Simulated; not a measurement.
The input (input.yaml):

```yaml
crystal:
  periodic: [false, false, false]
  atoms:
    - { symbol: Al, position_ang: [-0.669955, -1.108469, -0.122723] }
    - { symbol: Al, position_ang: [0.682958, 1.087964, 0.108687] }
    - { symbol: H, position_ang: [-2.249347, -1.109706, -0.442535] }
    - { symbol: H, position_ang: [0.018859, -2.555968, 0.041813] }
    - { symbol: H, position_ang: [1.397593, 1.785672, -1.15595] }
    - { symbol: H, position_ang: [0.861992, 1.836607, 1.524408] }
basis:
  gaussian: { orbitals: def2-SVP }
hamiltonian:
  xc: pbe
  dispersion: d4
neb:
  order_check: false
  images: 5
  f_tol: 0.05
  max_iterations: 60
  final_atoms:
    - { symbol: Al, position_ang: [-0.49421023, -0.89111901, -0.29680988] }
    - { symbol: Al, position_ang: [0.85632978, 1.18916047, -0.40311362] }
    - { symbol: H, position_ang: [-2.03135052, -0.71207183, -0.69077221] }
    - { symbol: H, position_ang: [0.35890336, -2.23647806, -0.18201601] }
    - { symbol: H, position_ang: [-0.0733895, 0.1972256, 1.00146751] }
    - { symbol: H, position_ang: [1.42581713, 2.38938283, 0.5249442] }
  initial_path:
    images:
      - { positions_ang: [[-0.669955, -1.108469, -0.122723], [0.682958, 1.087964, 0.108687], [-2.249347, -1.109706, -0.442535], [0.018859, -2.555968, 0.041813], [1.397593, 1.785672, -1.15595], [0.861992, 1.836607, 1.524408]] }
      - { positions_ang: [[-0.59120593, -1.00330057, -0.16902314], [0.69345414, 1.19108025, 0.0969315], [-2.11936416, -1.09027957, -0.11539489], [0.06429956, -2.30823353, -0.40719881], [1.37062692, 1.09096, -0.83686277], [0.62428947, 2.05587342, 1.38524811]] }
      - { positions_ang: [[-0.51245687, -0.89813215, -0.21532328], [0.70395028, 1.2941965, 0.08517601], [-1.98938133, -1.07085314, 0.21174522], [0.10974012, -2.06049905, -0.85621062], [1.34366085, 0.396248, -0.51777555], [0.38658694, 2.27513984, 1.24608821]] }
      - { positions_ang: [[-0.4337078, -0.79296372, -0.26162341], [0.71444642, 1.39731276, 0.07342051], [-1.85939849, -1.05142672, 0.53888533], [0.15518069, -1.81276458, -1.30522243], [1.31669477, -0.298464, -0.19868832], [0.14888441, 2.49440626, 1.10692832]] }
      - { positions_ang: [[-0.45387528, -0.82568215, -0.27335224], [0.76174087, 1.32792866, -0.0854242], [-1.91671583, -0.93830842, 0.12899948], [0.22308824, -1.9540024, -0.93082029], [0.85333335, -0.13323414, 0.20136362], [0.57452865, 2.45939845, 0.91293362]] }
      - { positions_ang: [[-0.47404276, -0.85840058, -0.28508106], [0.80903532, 1.25854456, -0.24426891], [-1.97403318, -0.82519013, -0.28088636], [0.2909958, -2.09524023, -0.55641815], [0.38997192, 0.03199573, 0.60141557], [1.00017289, 2.42439064, 0.71893891]] }
      - { positions_ang: [[-0.49421023, -0.89111901, -0.29680988], [0.85632978, 1.18916047, -0.40311362], [-2.03135052, -0.71207183, -0.69077221], [0.35890336, -2.23647806, -0.18201601], [-0.0733895, 0.1972256, 1.00146751], [1.42581713, 2.38938283, 0.5249442]] }
```

Run as:

```bash
$ dft run input.yaml --threads 1 --pin off --max-ram 2048MiB --backend cpu --events-out ev --progress --plain --runs-dir out
```

Hardware: 1 thread of Arm Neoverse N1 (shared host).

Roughly how long does this run take, and how much memory?

2.2 min, with a peak of 0.1 GiB, for 15 band iterations.
